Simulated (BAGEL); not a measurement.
# Si2NH7 (SMILES [SiH3]N[SiH3]) at HF/6-31G(d) (density fitting with cc-pvqz-jkfit, spherical functions)

What is the energy change on altering one bond length of Si2NH7 at HF/6-31G* (density fitting with cc-pvqz-jkfit, spherical functions)? 

Program for the calculation: BAGEL 1.2.2.

2 further runs of the same task are left out: 1 that didn't finish, 1 set aside as unsound or not needed.

### Step 1. The structure to begin with

Si2NH7: 10 atoms, total charge 0, spin state singlet. SMILES: `[SiH3]N[SiH3]`. The coordinates come from a PBE0-D4/def2-TZVP relaxation.

Bond lengths: Si1–N2 1.726 Å, N2–Si3 1.726 Å, Si1–H4 1.484 Å, Si1–H5 1.490 Å, Si1–H6 1.488 Å, N2–H7 1.011 Å, Si3–H8 1.484 Å, Si3–H9 1.488 Å, Si3–H10 1.490 Å. Some angles: Si1–N2–Si3 128.9°, Si1–N2–H7 115.5°, Si3–N2–H7 115.5°, N2–Si1–H4 107.4°, N2–Si1–H5 112.6°, N2–Si1–H6 110.9°, N2–Si3–H8 107.4°, N2–Si3–H9 110.9°, N2–Si3–H10 112.6°, H4–Si1–H5 109.0°.

### Step 2. A single-point energy at HF/6-31G(d) (density fitting with cc-pvqz-jkfit, spherical functions)

The input, job.json:

```json
{ "bagel" : [

{
  "title" : "molecule",
  "basis" : "6-31gs.json",
  "df_basis" : "cc-pvqz-jkfit",
  "angstrom" : "true",
  "geometry" : [
    { "atom" : "Si", "xyz" : [      -1.042800,       0.758390,      -0.879990 ] },
    { "atom" : "N", "xyz" : [       0.119990,       0.500410,       0.368670 ] },
    { "atom" : "Si", "xyz" : [       0.995830,      -0.935260,       0.755390 ] },
    { "atom" : "H", "xyz" : [      -1.373610,      -0.567260,      -1.458240 ] },
    { "atom" : "H", "xyz" : [      -0.532280,       1.645360,      -1.962590 ] },
    { "atom" : "H", "xyz" : [      -2.274280,       1.393560,      -0.336440 ] },
    { "atom" : "H", "xyz" : [       0.361990,       1.317290,       0.912940 ] },
    { "atom" : "H", "xyz" : [       0.403090,      -2.042290,      -0.034740 ] },
    { "atom" : "H", "xyz" : [       0.897240,      -1.243020,       2.208320 ] },
    { "atom" : "H", "xyz" : [       2.444830,      -0.827180,       0.426680 ] }
  ]
},

{
  "title" : "hf"
},

{
  "title" : "print",
  "file" : "orbitals.molden",
  "orbitals" : "true"
}

]}
```

The basis set 6-31G* is read from a file made from the Basis Set Exchange's data (not shown).

Run with:

```bash
$ BAGEL_NUM_THREADS=1 BAGEL job.json > job.out
```

Log:

```text
* using 1 threads per process

  ===============================================================
  ===============================================================

  *** Geometry ***

  { "atom" : "Si", "xyz" : [     -1.970606,      1.433149,     -1.662940 ] },
  { "atom" : "N", "xyz" : [      0.226748,      0.945638,      0.696685 ] },
  { "atom" : "Si", "xyz" : [      1.881846,     -1.767385,      1.427480 ] },
  { "atom" : "H", "xyz" : [     -2.595747,     -1.071966,     -2.755674 ] },
  { "atom" : "H", "xyz" : [     -1.005863,      3.109280,     -3.708758 ] },
  { "atom" : "H", "xyz" : [     -4.297766,      2.633447,     -0.635779 ] },
  { "atom" : "H", "xyz" : [      0.684062,      2.489317,      1.725207 ] },
  { "atom" : "H", "xyz" : [      0.761730,     -3.859369,     -0.065649 ] },
  { "atom" : "H", "xyz" : [      1.695538,     -2.348967,      4.173120 ] },
  { "atom" : "H", "xyz" : [      4.620059,     -1.563144,      0.806308 ] },

  Number of auxiliary basis functions:      759

  Since a DF basis is specified, we compute 2- and 3-index integrals:
    o Being stored without compression. Storage requirement is 0.025 GB

  Number of basis functions:       64
  Number of electrons      :       42

    * METHOD: MOLECULE                             0.61

  *** RHF ***

  === Nuclear Repulsion ===
   156.9035903748

      * DIIS with orbital gradients will be used.

  === RHF iteration (6-31gs.json) ===
      0       -636.22648867          0.02142349           0.07
      1       -636.33231416          0.01314756           0.07
      2       -636.38312175          0.00166610           0.07
      3       -636.38447614          0.00014038           0.07
      4       -636.38448960          0.00002710           0.07
      5       -636.38449020          0.00000756           0.07
      6       -636.38449025          0.00000232           0.07
      7       -636.38449025          0.00000039           0.07
      8       -636.38449025          0.00000007           0.07
      9       -636.38449025          0.00000002           0.07
     10       -636.38449025          0.00000001           0.07
    * SCF iteration converged.

    * Permanent dipole moment:
           (   -0.096112,    -0.306282,    -0.197409) a.u.

    * METHOD: HF                                   0.90

    * METHOD: PRINT                                0.01

  ===============================================================
```

It took 1.9 s on 1 thread of Intel Xeon 6975P-C (Granite Rapids), shared host; peak memory 0.13 GiB.

### Step 3. The distorted shape at the same level

The input, input.json:

```json
{ "bagel" : [

{
  "title" : "molecule",
  "basis" : "6-31gs.json",
  "df_basis" : "cc-pvqz-jkfit",
  "angstrom" : true,
  "geometry" : [
    { "atom" : "Si", "xyz" : [   -0.924489,    1.127710,   -2.623546 ] },
    { "atom" : "N", "xyz" : [    0.238301,    0.869730,   -1.374886 ] },
    { "atom" : "Si", "xyz" : [    1.114141,   -0.565940,   -0.988166 ] },
    { "atom" : "H", "xyz" : [   -1.255299,   -0.197940,   -3.201796 ] },
    { "atom" : "H", "xyz" : [   -0.413969,    2.014680,   -3.706146 ] },
    { "atom" : "H", "xyz" : [   -2.155969,    1.762880,   -2.079996 ] },
    { "atom" : "H", "xyz" : [    0.480301,    1.686610,   -0.830616 ] },
    { "atom" : "H", "xyz" : [    0.521401,   -1.672970,   -1.778296 ] },
    { "atom" : "H", "xyz" : [    0.897240,   -1.243020,    2.208320 ] },
    { "atom" : "H", "xyz" : [    2.563141,   -0.457860,   -1.316876 ] }
  ]
},
{
  "title" : "hf"
},
{
  "title" : "print",
  "file" : "orbitals.molden",
  "orbitals" : true
}

]}
```

The basis set 6-31G* is read from a file made from the Basis Set Exchange's data (not shown).

Run with:

```bash
$ BAGEL_NUM_THREADS=1 BAGEL input.json > input.out
```

Log:

```text
* using 1 threads per process

  ===============================================================
  ===============================================================

  *** Geometry ***

  { "atom" : "Si", "xyz" : [     -1.747031,      2.131063,     -4.957783 ] },
  { "atom" : "N", "xyz" : [      0.450324,      1.643552,     -2.598158 ] },
  { "atom" : "Si", "xyz" : [      2.105421,     -1.069472,     -1.867363 ] },
  { "atom" : "H", "xyz" : [     -2.372171,     -0.374052,     -6.050518 ] },
  { "atom" : "H", "xyz" : [     -0.782288,      3.807193,     -7.003601 ] },
  { "atom" : "H", "xyz" : [     -4.074191,      3.331360,     -3.930623 ] },
  { "atom" : "H", "xyz" : [      0.907637,      3.187231,     -1.569637 ] },
  { "atom" : "H", "xyz" : [      0.985305,     -3.161455,     -3.360492 ] },
  { "atom" : "H", "xyz" : [      1.695538,     -2.348967,      4.173120 ] },
  { "atom" : "H", "xyz" : [      4.843635,     -0.865230,     -2.488535 ] },

  Number of auxiliary basis functions:      759

  Since a DF basis is specified, we compute 2- and 3-index integrals:
    o Being stored without compression. Storage requirement is 0.025 GB

  Number of basis functions:       64
  Number of electrons      :       42

    * METHOD: MOLECULE                             0.68

  *** RHF ***

  === Nuclear Repulsion ===
   152.8862750982

      * DIIS with orbital gradients will be used.

  === RHF iteration (6-31gs.json) ===
      0       -636.00270731          0.02114666           0.08
      1       -636.13683299          0.01276947           0.06
      2       -636.18718399          0.00171976           0.08
      3       -636.18861411          0.00042536           0.07
      4       -636.18873070          0.00009989           0.09
      5       -636.18873686          0.00002365           0.09
      6       -636.18873730          0.00000682           0.09
      7       -636.18873735          0.00000163           0.09
      8       -636.18873735          0.00000073           0.09
      9       -636.18873735          0.00000027           0.09
     10       -636.18873735          0.00000007           0.09
     11       -636.18873735          0.00000002           0.09
     12       -636.18873735          0.00000001           0.09
    * SCF iteration converged.

    * Permanent dipole moment:
           (   -0.072371,    -0.768838,     1.397140) a.u.

    * METHOD: HF                                   1.23

    * METHOD: PRINT                                0.01

  ===============================================================
```

It took 2.3 s on 1 thread of Intel Xeon 6975P-C (Granite Rapids), shared host; peak memory 0.12 GiB.

### Step 4. Results

Level: HF/6-31G* (density fitting with cc-pvqz-jkfit, spherical functions).

| quantity | value |
| --- | --- |
| first shape: total energy | -636.38449 Eh |
| first shape: dipole moment | 0.96 D |
| first shape: HOMO energy | -10.65 eV |
| first shape: LUMO energy | 3.56 eV |
| first shape: HOMO–LUMO gap | 14.21 eV |
| distorted shape: total energy | -636.18874 Eh |
| distorted shape: dipole moment | 4.06 D |
| distorted shape: HOMO energy | -7.47 eV |
| distorted shape: LUMO energy | -0.24 eV |
| distorted shape: HOMO–LUMO gap | 7.23 eV |
| energy change with the Si3–H9 bond stretched from 1.488 to 3.275 Å | 5.327 eV |

In words: One bond (distorted shape) is far stretched, which a spin-restricted single reference describes badly; a broken-symmetry solution may lie lower. With the Si3–H9 bond stretched from 1.488 to 3.275 Å the energy rises by 5.33 eV (123 kcal/mol). The first shape isn't relaxed at this level, so the change isn't measured from a minimum. A restricted reference can't describe the breaking bond well at this length.
